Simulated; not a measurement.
The gradient vanishes at this geometry of NH3.

```xyz
4

N      0.0000     0.0000     0.0000
H      0.9854     0.0000     0.0000
H     -0.4927     0.8534     0.0000
H     -0.4927    -0.8534     0.0000
```
Charge 0, spin multiplicity 1.

Q: Minimum or saddle, according to Hartree-Fock/def2-TZVP, restricted?

A: First-order saddle, 873i cm⁻¹. Vibrational wavenumbers (cm⁻¹): 873i, 1706, 1706, 3805, 4016, 4016. The lowest imaginary mode moves mainly H2, H3, H4. Stepping along it and relaxing lowers the energy by 0.208 eV: the bonds are kept, in a shape that is pyramidal, angles summing to 325° (that point against this one: sorted bond angles differing by up to 12°), and the point group is then C3v (minimum).
